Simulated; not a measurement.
in.yaml

```yaml
crystal:
  periodic: [false, false, false]
  atoms:
    - {symbol: C, position_ang: [0.000000, 0.000000, 0.000000]}
    - {symbol: Ga, position_ang: [0.000000, 0.000000, 2.032800]}
basis:
  gaussian: {orbitals: cc-pVDZ}
total_charge: 1
magnetization: {spin_polarized: false}
hamiltonian: {xc: {name: B3LYP}}
correlation: {method: ccsd_t, frozen_orbitals: {C: 20}}
scf: {omitted_lower_state_checks: [cluster_reference]}
```

```sh
$ dft run in.yaml --threads 1 --pin off --events-out ev --progress --plain --max-ram 2393MiB
```

(1) What does the program do with this input?

## Answers

(1) Refused. The input was made wrong on purpose (wrong frozen-orbital counts), so the run isn't a sound calculation of what was asked.
```
these checks for a lower state are left out or cut short: cluster_reference
Error: "frozen_orbitals" has no count for Ga
```

Cost: the CCSD(T)/cc-pVDZ run behind this (2 atoms in its input) lasted 0.06 s of wall time on one thread of Arm Neoverse V2. The host was shared with other jobs. The program was a development build.
